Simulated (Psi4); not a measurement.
**CH5Si (SMILES C[SiH2]): a chain of runs**

We compute a structure relaxation (UB97-3c/def2-mTZVP), then vibrational wavenumbers, then a single-point energy (UMP2/cc-pVTZ) of CH5Si. 

The results are computed with Psi4 1.11.

## Step 1: The structure to begin with

CH5Si has 7 atoms, charge 0, and is taken as a doublet. As SMILES, `C[SiH2]`. All atoms were displaced at random from a relaxed shape. The run starts from this shape.

Bond lengths: C1–Si2 1.829 Å, C1–H3 1.005 Å, C1–H4 1.203 Å, C1–H5 1.029 Å, Si2–H6 1.573 Å, Si2–H7 1.358 Å. Angles: C1–Si2–H6 103.7°, C1–Si2–H7 116.6°, Si2–C1–H3 112.3°, Si2–C1–H4 105.1°, Si2–C1–H5 118.0°, H6–Si2–H7 112.9°, H3–C1–H4 105.1°, H3–C1–H5 108.6°, H4–C1–H5 106.8°.

## Step 2: A geometry optimisation at UB97-3c/def2-mTZVP (density fitting) (run 1)

Contents of calc.inp:

```
memory 1600 MB

molecule {
  0 2
  C     -0.179928    -0.718934     0.081310
  Si     0.253751     1.044687     0.293791
  H     -0.220982    -0.987607    -0.886454
  H      0.753062    -1.328069     0.536055
  H     -1.023946    -1.069552     0.554899
  H     -0.979408     1.806644    -0.315723
  H      1.437684     1.447465    -0.235062
  units angstrom
  symmetry c1
}

set reference uks
set geom_maxiter 60

E = opt('b97-3c')
print_variables()
```

On the command line:

```sh
$ psi4 -n 1 calc.inp calc.out
```

calc.out:

```text
[...]
  Running in c1 symmetry.
[...]
  Nuclear repulsion =   56.955030403908424
[...]
  Multiplicity = 2
[...]
  Nalpha       = 13
  Nbeta        = 12
[...]
    Number of basis functions: 56
[...]
   @DF-UKS iter   1:  -330.04394936796848   -3.20929e-02   1.60561e-02 DIIS/ADIIS
[...]
   @DF-UKS iter   6:  -330.47106531389733   -1.76215e-12   4.03325e-09 DIIS
[...]
   @S^2 Observed:                7.533195533E-01
[...]
  @DF-UKS Final Energy:  -330.47106531389733
   => Energetics <=
    Nuclear Repulsion Energy =             55.5778787360105824
    One-Electron Energy =                -565.6461906314863199
    Two-Electron Energy =                 207.6895908470910967
    DFT Exchange-Correlation Energy =     -28.0696976493326318
    Empirical Dispersion Energy =          -0.0226466161800637
    VV10 Nonlocal Energy =                  0.0000000000000000
    Total Energy =                       -330.4710653138973271
[...]
  -Total Gradient:
     Atom            X                  Y                   Z
    ------   -----------------  -----------------  -----------------
       1       -0.000021547322    -0.000042178578    -0.000007198311
       2       -0.000033076348    -0.000009506107     0.000004543660
       3       -0.000009505568     0.000006634626    -0.000002460568
       4        0.000002684471     0.000014205729    -0.000005607373
       5        0.000006011824    -0.000019945288     0.000008181898
       6        0.000013352700    -0.000003510057    -0.000031401236
       7        0.000032860585     0.000011321787    -0.000028790523
[...]
```

The script printed:

```text
Optimizer: Optimization complete!
```

It took 29 s on 1 thread of Intel Xeon 6975P-C (Granite Rapids), shared host; peak memory 0.48 GiB.

Step by step:

| step | energy from the first frame kept (eV) | largest force (eV/Å) |
| --- | --- | --- |
| 0 | 0.0000 | 5.4345 |
| 1 | -0.6460 | 1.5871 |
| 2 | -0.6940 | 0.2613 |
| 3 | -0.6966 | 0.1031 |
| 4 | -0.6969 | 0.0199 |
| 5 | -0.6970 | 0.0048 |
| 6 | -0.6970 | 0.0025 |

After the run. Bond lengths: C1–Si2 1.883 Å, C1–H3 1.091 Å, C1–H4 1.088 Å, C1–H5 1.088 Å, Si2–H6 1.491 Å, Si2–H7 1.491 Å. Angles: C1–Si2–H6 111.6°, C1–Si2–H7 111.6°, Si2–C1–H3 110.6°, Si2–C1–H4 111.3°, Si2–C1–H5 111.4°, H6–Si2–H7 109.0°, H3–C1–H4 107.8°, H3–C1–H5 107.7°, H4–C1–H5 107.9°.

## Step 3: Vibrational wavenumbers at UB97-3c/def2-mTZVP (density fitting) (run 2)

Contents of job.dat:

```
memory 1600 mb

molecule {
  0 2
  C
  Si 1 r2
  H 1 r3 2 a3
  H 1 r4 3 a4 2 d4
  H 1 r5 4 a5 3 d5
  H 2 r6 1 a6 4 d6
  H 2 r7 6 a7 1 d7

  r2 = 1.882802
  r3 = 1.091336
  a3 = 110.60351
  r4 = 1.087798
  a4 = 107.76121
  d4 = -121.85204
  r5 = 1.087812
  a5 = 107.91857
  d5 = 116.10258
  r6 = 1.490739
  a6 = 111.57737
  d6 = -179.67154
  r7 = 1.490866
  a7 = 109.01337
  d7 = 123.65513
  symmetry c1
}

set reference uks
set t 400.0
set rotational_symmetry_number 1

energy_value = freq('b97-3c')
print_variables()
```

On the command line:

```sh
$ psi4 -i job.dat -o job.out -n 1
```

job.out:

```text
[...]
  Running in c1 symmetry.
[...]
  Nuclear repulsion =   55.577883616243440
[...]
  Multiplicity = 2
[...]
  Nalpha       = 13
  Nbeta        = 12
[...]
    Number of basis functions: 56
[...]
   @DF-UKS iter   1:  -330.10231691844791   -1.27399e-01   1.53663e-02 DIIS/ADIIS
[...]
   @DF-UKS iter  12:  -330.47106493483659   -1.19371e-12   4.83370e-09 DIIS
[...]
   @S^2 Observed:                7.533195600E-01
[...]
  @DF-UKS Final Energy:  -330.47106493483659
   => Energetics <=
    Nuclear Repulsion Energy =             55.5778772399506096
    One-Electron Energy =                -565.6461836792768736
    Two-Electron Energy =                 207.6895853469490589
    DFT Exchange-Correlation Energy =     -28.0696972275957926
    Empirical Dispersion Energy =          -0.0226466148636332
    VV10 Nonlocal Energy =                  0.0000000000000000
    Total Energy =                       -330.4710649348365905
[...]
  -Total Gradient:
     Atom            X                  Y                   Z
    ------   -----------------  -----------------  -----------------
       1        0.000082471869     0.000001896177    -0.000045403122
       2        0.000213765333    -0.000007710811    -0.000014322953
       3       -0.000011351228     0.000003220600     0.000005008923
       4       -0.000003997653     0.000009107833    -0.000007430658
       5        0.000004384288    -0.000012511886     0.000003195304
       6       -0.000150397289     0.000123504573     0.000120572757
       7       -0.000135218843    -0.000059973347    -0.000112167869
[...]
  ==> Harmonic Vibrational Analysis <==
[...]
  Freq [cm^-1]                 166.7623            525.9406            556.7634
[...]
  Freq [cm^-1]                 676.2084            848.0436            894.6923
[...]
  Freq [cm^-1]                 923.7267           1293.8994           1461.6522
[...]
```

Standard output:

```text
Warning: used thermodynamics relations inappropriate for low-frequency modes: ['166.7623' '525.9406' '556.7634']
```

Run time: 2.8 min. Hardware: 1 thread of Intel Xeon 6975P-C (Granite Rapids), shared host; peak memory 0.47 GiB.

## Step 4: A single-point energy at UMP2/cc-pVTZ (density fitting, density fitting for correlation) (run 3)

Contents of run.py:

```python
import psi4

psi4.set_memory(1600000000)
psi4.set_num_threads(1)
psi4.set_output_file('output.dat', False)

geom = psi4.geometry("""
0 2
C     -0.083174    -0.778818     0.088505
Si     0.205150     1.070152     0.296167
H     -0.140657    -1.042148    -0.969024
H      0.725260    -1.356757     0.530913
H     -1.013384    -1.090090     0.558775
H     -0.903217     1.868331    -0.301107
H      1.495525     1.495663    -0.317474
units angstrom
""")

psi4.set_options({
    'reference': 'uhf',
    'freeze_core': True,
})

result, w = psi4.energy("mp2/cc-pVTZ", return_wfn=True)
print(f'mp2/cc-pVTZ energy: {result:.10f} Eh')
for k, v in sorted(psi4.core.scalar_variables().items()):
    print(f'{k:45s} {v:18.10f}')
```

On the command line:

```sh
$ python run.py
```

output.dat:

```text
[...]
  Running in c1 symmetry.
[...]
  Nuclear repulsion =   55.577878253373207
[...]
  Multiplicity = 2
[...]
  Nalpha       = 13
  Nbeta        = 12
[...]
    Number of basis functions: 134
[...]
   @DF-UHF iter   1:  -329.61501828057817   -5.81805e-01   2.67544e-03 ADIIS/DIIS
[...]
   @DF-UHF iter  13:  -329.70081263038850   -4.60432e-12   3.36349e-09 DIIS
[...]
   @S^2 Observed:                7.542070773E-01
[...]
  @DF-UHF Final Energy:  -329.70081263038850
   => Energetics <=
    Nuclear Repulsion Energy =             55.5778782533732070
    One-Electron Energy =                -565.2902379328622828
    Two-Electron Energy =                 180.0115470491005567
    Total Energy =                       -329.7008126303884978
  UHF NO Occupations:
  HONO-2 :   11  A 1.9998032
  HONO-1 :   12  A 1.9983448
[...]
 Multipole Moments:
 ------------------------------------------------------------------------------------
     Multipole            Electronic (a.u.)      Nuclear  (a.u.)        Total (a.u.)
 ------------------------------------------------------------------------------------
 L = 1.  Multiply by 2.5417464519 to convert [e a0] to [Debye]
 Dipole X            :          0.3059921           -0.3554640           -0.0494719
 Dipole Y            :          1.9185756           -2.2349961           -0.3164205
 Dipole Z            :          1.3687179           -1.3857184           -0.0170005
 Magnitude           :                                                    0.3207155
[...]
```

The script printed:

```text
mp2/cc-pVTZ energy: -329.9923370989 Eh
CURRENT CORRELATION ENERGY                         -0.2915244685
CURRENT ENERGY                                   -329.9923370989
CURRENT REFERENCE ENERGY                         -329.7008126304
CUSTOM SCS-MP2 CORRELATION ENERGY                  -0.3025488084
CUSTOM SCS-MP2 TOTAL ENERGY                      -330.0033614388
DD SOLVATION ENERGY                                 0.0000000000
HF KINETIC ENERGY                                 329.6564510310
HF POTENTIAL ENERGY                              -659.3572636614
HF TOTAL ENERGY                                  -329.7008126304
HF VIRIAL RATIO                                     2.0001345692
MP2 CORRELATION ENERGY                             -0.2915244685
MP2 DOUBLES ENERGY                                 -0.2915244685
MP2 OPPOSITE-SPIN CORRELATION ENERGY               -0.2369699834
MP2 SAME-SPIN CORRELATION ENERGY                   -0.0545544851
MP2 SINGLES ENERGY                                 -0.0000000000
MP2 TOTAL ENERGY                                 -329.9923370989
NUCLEAR REPULSION ENERGY                           55.5778782534
ONE-ELECTRON ENERGY                              -565.2902379329
PCM POLARIZATION ENERGY                             0.0000000000
PE ENERGY                                           0.0000000000
SCF ITERATION ENERGY                             -329.7008126304
SCF ITERATIONS                                     13.0000000000
SCF TOTAL ENERGY                                 -329.7008126304
SCS-MP2 CORRELATION ENERGY                         -0.3025488084
SCS-MP2 TOTAL ENERGY                             -330.0033614388
TWO-ELECTRON ENERGY                               180.0115470491
```

Run time: 2.6 s. Hardware: 1 thread of Intel Xeon 6975P-C (Granite Rapids), shared host; peak memory 0.34 GiB.

## Step 5: Outcome

| quantity | value |
| --- | --- |
| run 1, UB97-3c/def2-mTZVP: total energy at the end | -330.47107 Eh |
| run 1, UB97-3c/def2-mTZVP: dipole moment | 0.86 D |
| run 1, UB97-3c/def2-mTZVP: HOMO energy (highest over α and β) | -4.76 eV |
| run 1, UB97-3c/def2-mTZVP: LUMO energy (lowest over α and β) | -3.66 eV |
| run 1, UB97-3c/def2-mTZVP: ⟨S²⟩ | 0.753 |
| run 2, UB97-3c/def2-mTZVP: lowest harmonic wavenumber | 167 cm⁻¹ |
| run 2, UB97-3c/def2-mTZVP: highest harmonic wavenumber | 3095 cm⁻¹ |
| run 2, UB97-3c/def2-mTZVP: zero-point energy | 133.0 kJ/mol |
| run 2, UB97-3c/def2-mTZVP: ideal-gas entropy at 400 K (symmetry number 1 as used) | 69.0 cal/(mol K) |
| run 3, UMP2/cc-pVTZ: total energy | -329.99234 Eh |
| run 3, UMP2/cc-pVTZ: HOMO energy (Hartree–Fock orbitals) (highest over α and β) | -8.76 eV |
| run 3, UMP2/cc-pVTZ: LUMO energy (Hartree–Fock orbitals) (lowest over α and β) | 1.68 eV |
| run 3, UMP2/cc-pVTZ: correlation energy (6 core orbitals frozen) | -291.5 mEh |
| run 3, UMP2/cc-pVTZ: ⟨S²⟩ of the reference determinant | 0.754 |

What this shows: The optimisation (run 1, UB97-3c/def2-mTZVP) took 7 steps and changed the energy by -0.697 eV. All 15 modes (run 2, UB97-3c/def2-mTZVP) are real, so the shape is a minimum at this level.
